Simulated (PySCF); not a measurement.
Species: C4H7NO.
Geometry (GFN2-xTB, Å), atoms numbered from 1 in this order:
```xyz
13
C4H7NO angstrom
C      0.542    1.041    0.722
C     -0.264   -0.035    0.058
C     -1.680   -0.204    0.498
N      0.194   -0.780   -0.843
C      1.374   -0.979   -1.452
O      2.288   -1.650   -1.045
H      1.200    0.580    1.459
H      1.174    1.546   -0.006
H     -0.095    1.763    1.224
H     -2.234    0.718    0.329
H     -1.706   -0.417    1.566
H     -2.155   -1.016   -0.043
H      1.356   -0.566   -2.484
```

The closed-shell SCF was solved with PySCF and density fitting under several settings on one GFN2-xTB geometry (grid level 2 and gas phase unless stated).

| settings | basis functions | SCF cycles | E (Eh) | HOMO (eV) | LUMO (eV) | dipole (D) |
| --- | --- | --- | --- | --- | --- | --- |
| BP86/3-21G, energy threshold 1e-08 Eh | 68 | 12 | -285.0107 | -5.12 | -1.45 | 4.12 |
| CAM-B3LYP/IGLO-II | 174 | 14 | -286.5355 | -8.60 | 0.47 | 4.61 |

Estimate the rows for these settings: (1) PBE0/3-21G, energy threshold 1e-07 Eh; (2) BP86/def2-SVPD, energy threshold 1e-08 Eh, start guess atom.

```json
{"settings": "PBE0/3-21G, energy threshold 1e-07 Eh", "basis functions": "68", "SCF cycles": "9", "E (Eh)": "-284.6763", "HOMO (eV)": "-6.68", "LUMO (eV)": "-0.36", "dipole (D)": "4.27"}
{"settings": "BP86/def2-SVPD, energy threshold 1e-08 Eh, start guess atom", "basis functions": "179", "SCF cycles": "12", "E (Eh)": "-286.4068", "HOMO (eV)": "-5.84", "LUMO (eV)": "-1.98", "dipole (D)": "4.63"}
```

Over all rows, what range does the HOMO–LUMO gap span?

From 3.67 eV (BP86/3-21G, energy threshold 1e-08 Eh) to 9.07 eV (CAM-B3LYP/IGLO-II). The functional of the narrowest has no exact exchange, that of the widest range-separated exact exchange.

Compare two rows with the functional BP86: BP86/3-21G, energy threshold 1e-08 Eh and BP86/def2-SVPD, energy threshold 1e-08 Eh, start guess atom. Which energy is lower, and by how much?

BP86/def2-SVPD, energy threshold 1e-08 Eh, start guess atom (179 functions) lies 1.3961 Eh or 876 kcal/mol below BP86/3-21G, energy threshold 1e-08 Eh (68 functions).

Cycle counts include a coarse-grid stage where the run had one.

One conformer stands for the species.

Wall time of the runs with 13 atoms in the input: PBE0/3-21G NMR shielding, 11 s; BP86/3-21G indirect spin-spin coupling, 20 s; TDDFT CAM-B3LYP/IGLO-II, 49 s; TDDFT BP86/def2-SVPD, 61 s. They ran on one thread (processor not recorded). The times give a sense of scale, and aren't a controlled comparison.
